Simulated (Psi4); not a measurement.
# B3LYP/pcseg-3 (density fitting, sweep point 4) run of BH3O2 (SMILES OBO), part 2 of 2

Psi4 1.11. The steps go on from the part before.

## 3. The triplet at the same level

File bh3o2.dat:

```
memory 1.6 GB

molecule mol {
  0 3
  O     -1.176200    -0.524500    -0.251800
  B      0.049500     0.028100    -0.072900
  O      0.580600    -0.053800     1.172500
  H     -1.494700    -0.433500    -1.150600
  H      0.637800     0.565600    -0.976100
  H      1.445200     0.354100     1.232800
  units angstrom
  symmetry c1
}

set {
  basis                pcseg-3
  reference            uks
  puream               true
  scf_type             df
  dft_radial_points    99
  dft_spherical_points 590
  maxiter              150
}

energy('b3lyp')
```

Launch:

```sh
$ psi4 -n 1 bh3o2.dat bh3o2.out
```

bh3o2.out:

```text
Psi4 1.11 release

   => Loading Basis Set <=

    Name: PCSEG-3
    Role: ORBITAL
    Keyword: BASIS

         ---------------------------------------------------------
                                   SCF
                              UKS Reference
                        1 Threads,   1525 MiB Core
         ---------------------------------------------------------

  ==> Geometry <==

    Molecular point group: c1
    Full point group: C1

    Geometry (in Angstrom), charge = 0, multiplicity = 3:

       Center              X                  Y                   Z               Mass
    ------------   -----------------  -----------------  -----------------  -----------------
         O           -0.993926393156    -0.340883878075    -0.534770583790    15.994914619570
         B            0.231773606844     0.211716121925    -0.355870583790    11.009305360000
         O            0.762873606844     0.129816121925     0.889529416210    15.994914619570
         H           -1.312426393156    -0.249883878075    -1.433570583790     1.007825032230
         H            0.820073606844     0.749216121925    -1.259070583790     1.007825032230
         H            1.627473606844     0.537716121925     0.949829416210     1.007825032230

  Running in c1 symmetry.

  Rotational constants: A =      2.30304  B =      0.33575  C =      0.29303 [cm^-1]
  Rotational constants: A =  69043.34606  B =  10065.47797  C =   8784.78839 [MHz]
  Nuclear repulsion =   66.705244531398947

  Charge       = 0
  Multiplicity = 3
  Electrons    = 24
  Nalpha       = 13
  Nbeta        = 11

  ==> Algorithm <==

  SCF Algorithm Type is DF.
  DIIS enabled.
  MOM disabled.
  Fractional occupation disabled.
  Guess Type is SAD.
  Energy threshold   = 1.00e-06
  Density threshold  = 1.00e-06
  Integral threshold = 1.00e-12

  ==> Primary Basis <==

  Basis Set: PCSEG-3
    Blend: PCSEG-3
    Number of shells: 81
    Number of basis functions: 279
    Number of Cartesian functions: 342
    Spherical Harmonics?: true
    Max angular momentum: 4

  ==> DFT Potential <==

   => LibXC <=

    Version 7.1.2

   => Composite Functional: B3LYP <=

    B3LYP Hyb-GGA Exchange-Correlation Functional

    Deriv               =              1
    GGA                 =           TRUE
    Meta                =          FALSE

    Exchange Hybrid     =           TRUE
    MP2 Hybrid          =          FALSE

   => Exchange Functionals <=

    0.0800   Slater exchange
    0.7200         Becke 88

   => Exact (HF) Exchange <=

    0.2000               HF

   => Correlation Functionals <=

    0.1900   Vosko, Wilk & Nusair (VWN5_RPA)
    0.8100   Lee, Yang & Parr

   => LibXC Density Thresholds  <==

    XC_HYB_GGA_XC_B3LYP:  1.00E-15

   => Molecular Quadrature <=

    Radial Scheme          =       TREUTLER
    Pruning Scheme         =           NONE
    Nuclear Scheme         =       TREUTLER

    Blocking Scheme        =         OCTREE
    BS radius alpha        =              1
    Pruning alpha          =              1
    Radial Points          =             99
    Spherical Points       =            590
    Total Points           =         338652
    Total Blocks           =           2489
    Max Points             =            256
    Max Functions          =            269
    Weights Tolerance      =       1.00E-15

   => Loading Basis Set <=

    Name: (PCSEG-3 AUX)
    Role: JKFIT
    Keyword: DF_BASIS_SCF

  ==> Integral Setup <==

  DFHelper Memory: AOs need 0.176 GiB; user supplied 0.176 GiB.
  SCF_SUBTYPE=INCORE selected. In-core MEM_DF algorithm will be used.
  Using in-core AOs.

  ==> MemDFJK: Density-Fitted J/K Matrices <==

    J tasked:                   Yes
    K tasked:                   Yes
    wK tasked:                   No
    Memory [MiB]:               179
    Algorithm:                 Core
    Schwarz Cutoff:           1E-12
    Mask sparsity (%):       3.2168
    Fitting Condition:        1E-10

   => Auxiliary Basis Set <=

  Basis Set: (PCSEG-3 AUX)
    Blend: DEF2-UNIVERSAL-JKFIT
    Number of shells: 93
    Number of basis functions: 283
    Number of Cartesian functions: 335
    Spherical Harmonics?: true
    Max angular momentum: 4

  Cached 33.3% of DFT collocation blocks in 0.669 [GiB].

  Minimum eigenvalue in the overlap matrix is 5.8191020884E-05.
  Reciprocal condition number of the overlap matrix is 6.6357441954E-06.
    Using symmetric orthogonalization.

  ==> Pre-Iterations <==

  SCF Guess: Superposition of Atomic Densities via on-the-fly atomic UHF (no occupation information).

   -------------------------
    Irrep   Nso     Nmo
   -------------------------
     A        279     279
   -------------------------
    Total     279     279
   -------------------------

  ==> Iterations <==

                           Total Energy        Delta E     RMS |[F,P]|

   @DF-UKS iter SAD:  -176.58097394798290   -1.76581e+02   0.00000e+00
   @DF-UKS iter   1:  -176.68625163248601   -1.05278e-01   3.38870e-03 ADIIS/DIIS
   @DF-UKS iter   2:  -175.52148122848146    1.16477e+00   6.64115e-03 ADIIS/DIIS
   @DF-UKS iter   3:  -177.00513428382430   -1.48365e+00   7.38199e-04 ADIIS/DIIS
   @DF-UKS iter   4:  -177.01545268717967   -1.03184e-02   6.71351e-04 ADIIS/DIIS
   @DF-UKS iter   5:  -177.03180857035511   -1.63559e-02   1.26432e-04 ADIIS/DIIS
   @DF-UKS iter   6:  -177.03247470953599   -6.66139e-04   2.69516e-05 DIIS
   @DF-UKS iter   7:  -177.03252302244522   -4.83129e-05   1.25636e-05 DIIS
   @DF-UKS iter   8:  -177.03253136579173   -8.34335e-06   4.75318e-06 DIIS
   @DF-UKS iter   9:  -177.03253196839466   -6.02603e-07   4.19751e-06 DIIS
   @DF-UKS iter  10:  -177.03253253769674   -5.69302e-07   6.10340e-07 DIIS
  Energy and wave function converged.

  ==> Post-Iterations <==

   Electrons on quadrature grid:
      Nalpha   =   13.0000003083 ; deviation = 3.083e-07
      Nbeta    =   11.0000002262 ; deviation = 2.262e-07
      Ntotal   =   24.0000005345 ; deviation = 5.345e-07

   @Spin Contamination Metric:   5.441030418E-03
   @S^2 Expected:                2.000000000E+00
   @S^2 Observed:                2.005441030E+00
   @S   Expected:                1.000000000E+00
   @S   Observed:                1.000000000E+00

    Orbital Energies [Eh]
    ---------------------

    Alpha Occupied:

       1A    -19.185849     2A    -19.185843     3A     -6.784366
       4A     -1.083074     5A     -1.058197     6A     -0.626934
       7A     -0.545155     8A     -0.533480     9A     -0.457007
      10A     -0.431720    11A     -0.402873    12A     -0.373031
      13A     -0.075149

    Alpha Virtual:

      14A     -0.017097    15A     -0.006024    16A      0.024398
      17A      0.039199    18A      0.071490    19A      0.098538
      20A      0.098546    21A      0.136726    22A      0.157863
      23A      0.171345    24A      0.177929    25A      0.197162
      26A      0.202567    27A      0.221717    28A      0.253258
      29A      0.255546    30A      0.266553    31A      0.279529
      32A      0.323361    33A      0.324876    34A      0.347678
      35A      0.361193    36A      0.367246    37A      0.403942
      38A      0.427605    39A      0.486788    40A      0.501414
      41A      0.516287    42A      0.564760    43A      0.585415
      44A      0.607726    45A      0.645381    46A      0.652056
      47A      0.666915    48A      0.702596    49A      0.713783
      50A      0.765914    51A      0.781814    52A      0.843152
      53A      0.845087    54A      0.863182    55A      0.880100
      56A      0.887521    57A      0.905333    58A      0.909238
      59A      0.957287    60A      0.969388    61A      0.988562
      62A      1.026982    63A      1.035804    64A      1.071143
      65A      1.108407    66A      1.112347    67A      1.169276
      68A      1.176564    69A      1.254735    70A      1.257423
      71A      1.274676    72A      1.332550    73A      1.463852
      74A      1.497745    75A      1.539826    76A      1.545427
      77A      1.584600    78A      1.586478    79A      1.594464
      80A      1.600689    81A      1.772857    82A      1.832588
      83A      1.856160    84A      1.927616    85A      1.934697
      86A      1.949248    87A      2.006064    88A      2.028231
      89A      2.030380    90A      2.095516    91A      2.131939
      92A      2.143628    93A      2.154607    94A      2.184819
      95A      2.288889    96A      2.302217    97A      2.307795
      98A      2.310847    99A      2.323882   100A      2.377358
     101A      2.421922   102A      2.478726   103A      2.503769
     104A      2.554887   105A      2.592154   106A      2.595216
     107A      2.699463   108A      2.707285   109A      2.708144
     110A      2.874762   111A      2.907488   112A      2.916871
     113A      2.954879   114A      2.986105   115A      3.006859
     116A      3.010444   117A      3.093018   118A      3.190628
     119A      3.197243   120A      3.220985   121A      3.388204
     122A      3.415599   123A      3.441588   124A      3.451140
     125A      3.535649   126A      3.535754   127A      3.583972
     128A      3.652161   129A      3.668497   130A      3.744644
     131A      3.834819   132A      3.914483   133A      3.963055
     134A      3.986711   135A      4.031969   136A      4.109359
     137A      4.217999   138A      4.228516   139A      4.269142
     140A      4.284776   141A      4.308994   142A      4.390445
     143A      4.418712   144A      4.644299   145A      4.737115
     146A      4.782648   147A      4.853730   148A      5.002328
     149A      5.003230   150A      5.047853   151A      5.048853
     152A      5.109503   153A      5.191129   154A      5.250717
     155A      5.364212   156A      5.562976   157A      5.637036
     158A      5.699254   159A      5.737833   160A      5.814331
     161A      5.949484   162A      6.030762   163A      6.259631
     164A      6.321323   165A      6.444921   166A      6.467475
     167A      6.563328   168A      6.572695   169A      6.586347
     170A      6.738599   171A      6.777780   172A      6.862593
     173A      6.893478   174A      6.900972   175A      6.955479
     176A      6.992743   177A      7.059401   178A      7.081328
     179A      7.088815   180A      7.217674   181A      7.287915
     182A      7.306373   183A      7.312320   184A      7.329620
     185A      7.428126   186A      7.443703   187A      7.504901
     188A      7.533380   189A      7.560681   190A      7.600643
     191A      7.718207   192A      7.743847   193A      7.744131
     194A      7.802592   195A      7.863686   196A      7.985917
     197A      8.070791   198A      8.200097   199A      8.305322
     200A      8.358977   201A      8.378994   202A      8.469360
     203A      8.572924   204A      8.617701   205A      8.619706
     206A      8.687664   207A      8.781750   208A      8.955066
     209A      8.959267   210A      9.052227   211A      9.172499
     212A      9.216107   213A      9.260909   214A      9.425607
     215A      9.467930   216A      9.473171   217A      9.509172
     218A      9.632648   219A      9.703718   220A      9.782519
     221A      9.806179   222A      9.836654   223A      9.845530
     224A      9.870670   225A      9.915711   226A      9.936050
     227A      9.953507   228A     10.015852   229A     10.110233
     230A     10.155243   231A     10.162031   232A     10.166238
     233A     10.185346   234A     10.251941   235A     10.290103
     236A     10.355512   237A     10.494389   238A     10.708862
     239A     10.740137   240A     10.827764   241A     10.850464
     242A     11.006074   243A     11.040487   244A     11.190020
     245A     11.271539   246A     11.582273   247A     11.809117
     248A     12.068846   249A     12.802660   250A     12.806021
     251A     12.960092   252A     13.036828   253A     13.274420
     254A     13.322061   255A     13.423720   256A     14.069557
     257A     14.165117   258A     19.096298   259A     19.261269
     260A     19.494017   261A     19.516374   262A     19.572390
     263A     19.644826   264A     19.646762   265A     19.738792
     266A     19.777652   267A     20.245927   268A     22.063430
     269A     22.112213   270A     22.142899   271A     22.158039
     272A     22.313199   273A     22.384536   274A     22.544950
     275A     22.670305   276A     23.209939   277A     23.318106
     278A     44.331369   279A     44.507073

    Beta Occupied:

       1A    -19.175374     2A    -19.175365     3A     -6.776665
       4A     -1.059544     5A     -1.035028     6A     -0.615758
       7A     -0.524229     8A     -0.468377     9A     -0.404624
      10A     -0.403101    11A     -0.348730

    Beta Virtual:

      12A     -0.276129    13A     -0.014351    14A     -0.005816
      15A      0.016578    16A      0.028142    17A      0.068622
      18A      0.075950    19A      0.100486    20A      0.121985
      21A      0.143962    22A      0.159321    23A      0.174671
      24A      0.176035    25A      0.203786    26A      0.211849
      27A      0.223333    28A      0.258344    29A      0.274750
      30A      0.285743    31A      0.294590    32A      0.323025
      33A      0.341577    34A      0.366056    35A      0.373094
      36A      0.373264    37A      0.417587    38A      0.452547
      39A      0.495059    40A      0.510574    41A      0.524703
      42A      0.569129    43A      0.593904    44A      0.617492
      45A      0.662069    46A      0.667615    47A      0.672841
      48A      0.708584    49A      0.720941    50A      0.766980
      51A      0.794498    52A      0.851377    53A      0.853009
      54A      0.876154    55A      0.887972    56A      0.899681
      57A      0.915140    58A      0.916847    59A      0.961642
      60A      0.977786    61A      1.003106    62A      1.040906
      63A      1.042846    64A      1.099164    65A      1.126331
      66A      1.139477    67A      1.181166    68A      1.195801
      69A      1.268788    70A      1.288846    71A      1.293740
      72A      1.353070    73A      1.479154    74A      1.503419
      75A      1.551708    76A      1.561799    77A      1.587850
      78A      1.597910    79A      1.599490    80A      1.636899
      81A      1.786465    82A      1.838318    83A      1.867879
      84A      1.935660    85A      1.940432    86A      1.957785
      87A      2.019583    88A      2.049509    89A      2.054362
      90A      2.118738    91A      2.153135    92A      2.163875
      93A      2.181892    94A      2.209028    95A      2.294733
      96A      2.317427    97A      2.323453    98A      2.326803
      99A      2.337133   100A      2.383924   101A      2.433965
     102A      2.494127   103A      2.509804   104A      2.572837
     105A      2.619635   106A      2.622225   107A      2.719075
     108A      2.722608   109A      2.727734   110A      2.906464
     111A      2.930321   112A      2.943502   113A      2.967639
     114A      2.999911   115A      3.023296   116A      3.025664
     117A      3.107782   118A      3.205917   119A      3.206751
     120A      3.233639   121A      3.411210   122A      3.457646
     123A      3.459316   124A      3.467587   125A      3.565676
     126A      3.576272   127A      3.601331   128A      3.669736
     129A      3.679717   130A      3.763716   131A      3.840702
     132A      3.929128   133A      3.977293   134A      4.003591
     135A      4.058432   136A      4.128532   137A      4.234066
     138A      4.248133   139A      4.280919   140A      4.306044
     141A      4.314827   142A      4.406450   143A      4.433013
     144A      4.655688   145A      4.763551   146A      4.796705
     147A      4.928852   148A      5.004663   149A      5.010518
     150A      5.064560   151A      5.071949   152A      5.119862
     153A      5.240199   154A      5.286650   155A      5.371623
     156A      5.571501   157A      5.685084   158A      5.733920
     159A      5.762396   160A      5.839679   161A      5.965751
     162A      6.077984   163A      6.281636   164A      6.352362
     165A      6.456197   166A      6.478015   167A      6.585212
     168A      6.599621   169A      6.625509   170A      6.768469
     171A      6.796538   172A      6.895342   173A      6.915865
     174A      6.925529   175A      6.969222   176A      7.009277
     177A      7.078892   178A      7.110444   179A      7.122388
     180A      7.229848   181A      7.310077   182A      7.330450
     183A      7.338168   184A      7.341287   185A      7.434399
     186A      7.466594   187A      7.514299   188A      7.548783
     189A      7.624624   190A      7.653209   191A      7.734595
     192A      7.761295   193A      7.778342   194A      7.828214
     195A      7.880304   196A      7.996325   197A      8.077774
     198A      8.242307   199A      8.322882   200A      8.367103
     201A      8.413117   202A      8.489077   203A      8.592135
     204A      8.660570   205A      8.662231   206A      8.695943
     207A      8.795812   208A      8.969701   209A      8.980687
     210A      9.072310   211A      9.233686   212A      9.280906
     213A      9.293620   214A      9.432830   215A      9.482679
     216A      9.484254   217A      9.512146   218A      9.659567
     219A      9.713313   220A      9.794962   221A      9.840200
     222A      9.844965   223A      9.879719   224A      9.890025
     225A      9.939486   226A      9.960601   227A      9.976537
     228A     10.035309   229A     10.145301   230A     10.168862
     231A     10.179677   232A     10.187824   233A     10.198460
     234A     10.281452   235A     10.312632   236A     10.368871
     237A     10.538193   238A     10.726384   239A     10.799222
     240A     10.841821   241A     10.865534   242A     11.012482
     243A     11.048274   244A     11.204468   245A     11.298516
     246A     11.606086   247A     11.814691   248A     12.078756
     249A     12.807653   250A     12.810804   251A     12.968044
     252A     13.046072   253A     13.302261   254A     13.354253
     255A     13.438387   256A     14.076266   257A     14.171993
     258A     19.210373   259A     19.369040   260A     19.495892
     261A     19.517577   262A     19.598923   263A     19.647782
     264A     19.685708   265A     19.743566   266A     19.790890
     267A     20.288325   268A     22.096325   269A     22.144811
     270A     22.174522   271A     22.187164   272A     22.325538
     273A     22.397108   274A     22.569423   275A     22.691846
     276A     23.228241   277A     23.337383   278A     44.341408
     279A     44.517599

    Final Occupation by Irrep:
              A
    DOCC [    11 ]
    SOCC [     2 ]
    NA   [    13 ]
    NB   [    11 ]

  @DF-UKS Final Energy:  -177.03253253769674

   => Energetics <=

    Nuclear Repulsion Energy =             66.7052445313989466
    One-Electron Energy =                -373.7513341765840664
    Two-Electron Energy =                 148.0993676939493469
    DFT Exchange-Correlation Energy =     -18.0858105864609406
    Empirical Dispersion Energy =           0.0000000000000000
    VV10 Nonlocal Energy =                  0.0000000000000000
    Total Energy =                       -177.0325325376967385

  UHF NO Occupations:
  HONO-2 :   11  A 1.9989617
  HONO-1 :   12  A 1.0000000
  HONO-0 :   13  A 1.0000000
  LUNO+0 :   14  A 0.0010383
  LUNO+1 :   15  A 0.0008885
  LUNO+2 :   16  A 0.0003718
  LUNO+3 :   17  A 0.0002202

Computation Completed

Properties will be evaluated at   0.000000,   0.000000,   0.000000 [a0]

Properties computed using the SCF density matrix

 Multipole Moments:

 ------------------------------------------------------------------------------------
     Multipole            Electronic (a.u.)      Nuclear  (a.u.)        Total (a.u.)
 ------------------------------------------------------------------------------------

 L = 1.  Multiply by 2.5417464519 to convert [e a0] to [Debye]
 Dipole X            :         -0.5592641            0.8419988            0.2827347
 Dipole Y            :         -0.5106965            0.7692828            0.2585863
 Dipole Z            :          0.8585643           -1.2927503           -0.4341860
 Magnitude           :                                                    0.5790710

 ------------------------------------------------------------------------------------

	total time  =         55 seconds =       0.92 minutes

    Psi4 run time: 0:00:55.24
```

Wall time 56 s (1 thread of AMD EPYC 9R14 (Zen 4), shared host); peak memory 1.1 GiB.

## 4. Summary of results

This closing draws on all 2 parts.

At B3LYP/pcseg-3 (density fitting, sweep point 4):

```
                                        quantity          value
                           singlet: total energy  -177.30511 Eh
                          singlet: dipole moment         2.24 D
                            singlet: HOMO energy       -9.00 eV
                            singlet: LUMO energy       -0.19 eV
                          singlet: HOMO–LUMO gap        8.82 eV
                           triplet: total energy  -177.03253 Eh
                          triplet: dipole moment         1.47 D
     triplet: HOMO energy (highest over α and β)       -2.04 eV
                                   triplet: ⟨S²⟩          2.005
vertical energy of the triplet above the singlet       7.417 eV
```

**Reading.** At this shape the triplet lies 7.42 eV (171 kcal/mol) above the singlet.
